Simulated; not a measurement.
Job for the program: SC-NEVPT2 on CASSCF(2,2)/cc-pVDZ on CHN (SMILES C#N), a point of a bond scan (R = 2.880 Å).

Input:
```yaml
crystal:
  periodic: [false, false, false]
  atoms:
    - {symbol: C, position_ang: [-0.00000000, -0.00000000, -0.49688465]}
    - {symbol: N, position_ang: [0.00000000, 0.00000000, 0.64927711]}
    - {symbol: H, position_ang: [0.00000000, 0.00000000, -3.37710214]}
basis:
  gaussian:
    orbitals: cc-pVDZ
    pivot_positions_ang: [[-0.00000000, -0.00000000, -0.49688465], [0.00000000, 0.00000000, 0.64927711], [0.00000000, 0.00000000, -3.37710214]]
magnetization: {spin_polarized: false}
correlation: {method: sc_nevpt2, electrons: outside_noble_gas, active_space: {window: {electrons: 2, orbitals: 2}}}
output: {orbitals: {seedname: ./end}}
```

The log:

```
WARN dft: RAYON_NUM_THREADS=2 ignored (pool sized by the plan → 2); use --threads N
Functional definition: HF
integrals: 0.00 GiB planned
353 factors; integrals over basis functions are off by at most 3.8e-4 eV
mean field: 0.05 GiB planned
mean field evaluation 1: about -2514.8000 eV, gradient 3.1e1 eV
mean field evaluation 2: about -2514.8007 eV, gradient 3.1e1 eV
mean field evaluation 4: about -2518.5074 eV, gradient 8.3e0 eV
mean field evaluation 8: about -2519.0619 eV, gradient 2.4e-1 eV
mean field evaluation 16: about -2516.3063 eV, gradient 4.2e-2 eV
mean field evaluation 32: about -2516.3063 eV, gradient 4.2e-2 eV
mean field -2519.06226456 eV, -92.5738307407 hartree, gradient 9.6e-7 eV, S^2 0.000000; 3 other end points of the search recorded, 0 dependent functions left out; unrestricted orbitals would lower it
reference -2519.06226456 eV, -92.5738307407 hartree; 7, 7 occupied and 26, 26 virtual orbitals, 353 factors
configuration interaction: 0.04 GiB planned
configuration interaction: 0.00 GiB planned
state -2522.56827095 eV, -92.7026740991 hartree
state -2522.56827095 eV, -92.7026740991 hartree; corrected -2529.71669582 eV, -92.9653738680 hartree
Total energy: -2529.71669582 eV, -92.9653738680 hartree
```

Self-consistency was reached.

Cost: very roughly 0.6 core-seconds.
